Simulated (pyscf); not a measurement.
Thermochemistry of product channels of F–CH(F)–Cl + difluorocarbene (F–C:–F) [singlet] on the singlet surface, in eV, from ωB97M-D3(BJ)/def2-TZVP energies (ideal gas, 1 atm, RRHO with modes under 100 cm⁻¹ raised to 100, one conformer, R ln 2 for chiral ones without a mode under 150 cm⁻¹). Optimised with ωB97X-D3(BJ)/def2-SVP in PySCF.

```
products               ΔE  ΔH(298 K)  ΔG(298 K)  ΔG(1200 K)
------------------  -----  ---------  ---------  ----------
F–CH(F)–C(F)(F)–Cl    [?]      -2.23      -1.67       -0.06
F–CH(Cl)–C(F)(F)–F  -2.56      -2.45      -1.89       -0.26
```

Q: Fill in the missing entries.

A: 
- F–CH(F)–C(F)(F)–Cl, ΔE: -2.34

These are energies of the channels, which say nothing of barriers.
